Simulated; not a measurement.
Rock-salt SrSe was calculated with PBE (PAW).

Settings: plane-wave cutoff 520 eV, 10×10×10 k mesh, Fermi–Dirac smearing 0.01 eV, scalar-relativistic PAW data made under PBE.

Pressure at four volumes; x = ln(V/31.183 Å³). One pressure is withheld.

```tsv
V (Å³/atom)	x	P (GPa)
29.312	-0.0619	?
29.936	-0.0408	1.84
31.183	0.0000	0.00
33.054	0.0583	-2.12
```

Task: Pass a parabola P(x) through the three rows shown, estimate the bulk modulus and its pressure derivative near zero pressure, and predict the withheld pressure.

Result: Slopes between the rows: (0.00 − (1.84))/(0.0000 − (-0.0408)) = -45.10 and (-2.12 − (0.00))/(0.0583 − (0.0000)) = -36.36 GPa. Their difference over the span 0.0991 is c = 8.74/0.0991 = 88.2 GPa, so P(x) = 1.84 + (-45.10)(x − (-0.0408)) + 88.2 (x − (-0.0408))(x − (0.0000)). At the middle row B = −dP/dx = −[-45.10 + 88.2 × 0.0408] = 41.5 GPa, and B′ = dB/dP = 2c/B = 4.3. At x = -0.0619 the parabola gives 2.91 GPa; the run gives 2.91 GPa. The Birch–Murnaghan fit to the energies at all volumes has B0 = 41.2 GPa and B′ = 4.3.
